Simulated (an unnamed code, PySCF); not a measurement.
Wanted: the gas-phase enthalpy of formation of CCCCCO at 298 K. Reaction (SMILES): CCCCCO + 4 C (CH4) → 4 CC (C2H6) + CO (CH4O); bond separation energy.

Geometries: B3LYP-D3(BJ)/def2-TZVP minima from the unnamed code, one conformer each, not searched for the lowest. Correlated levels leave the core frozen unless marked. Open shells are spin-unrestricted. Spin-orbit coupling is left out. No relativistic terms. CBS(X,Y): correlation extrapolated as X^-3; Hartree-Fock from the larger set. [CCSD(T)-MP2]/basis is that difference in the basis named. Thermal terms are rigid-rotor harmonic-oscillator values from B3LYP-D3(BJ) frequencies (unnamed code or PySCF) at 298.15 K and 1 atm. 1 Eh = 627.5095 kcal/mol. PBE is always shown; the other two functionals were drawn at random. The atomisation route leaves out scalar relativity and anharmonic zero-point terms, the atoms' spin-orbit terms, and in the frozen-core level the core correlation. Atomic data: G2/97 table in ASE.

Tabulated enthalpies of formation of the partners: C (CH4) -17.8 kcal/mol, ATcT 1.112; CC (C2H6) -20.0 kcal/mol, ATcT 1.112; CO (CH4O) -48.0 kcal/mol, ATcT 1.112. G2/97 and CRC values are older and not checked against later work.

```
level                                                       computed ΔH of the reaction (kcal/mol)  ΔHf by atomisation and measured atoms (kcal/mol)
----------------------------------------------------------  --------------------------------------  ------------------------------------------------
PBE/def2-TZVPD (unnamed code)                                                                       10.3                                             -90.4
B3LYP-D3(BJ)/def2-TZVPD (unnamed code + dftd3)                                                      11.7                                             -68.8
wB97M-V/def2-TZVPD (unnamed code)                                                                   12.7                                             -70.1
RI-MP2/CBS(cc-pVTZ,cc-pVQZ)+[CCSD(T)-MP2]/cc-pVTZ (unnamed code)                                    13.4                                             -70.5
```

Problem. Derive ΔHf from the reaction at each level, and compare how far the levels part by the two routes.

Solution. 
The partners sum to -56.8 kcal/mol (products minus other reactants), so ΔHf = (-56.8 - ΔH):
- PBE/def2-TZVPD: -67.1; errors +3.3 by the reaction, -20.0 by atomisation
- B3LYP-D3(BJ)/def2-TZVPD: -68.5; errors +1.9 by the reaction, +1.6 by atomisation
- wB97M-V/def2-TZVPD: -69.5; errors +0.9 by the reaction, +0.3 by atomisation
- RI-MP2/CBS(cc-pVTZ,cc-pVQZ)+[CCSD(T)-MP2]/cc-pVTZ: -70.2; errors +0.2 by the reaction, -0.1 by atomisation
All levels span 3.1 kcal/mol by the reaction and 21.6 by atomisation; without PBE they span 1.7 and 1.7. The errors are against the measured -70.4 kcal/mol (CRC Handbook).
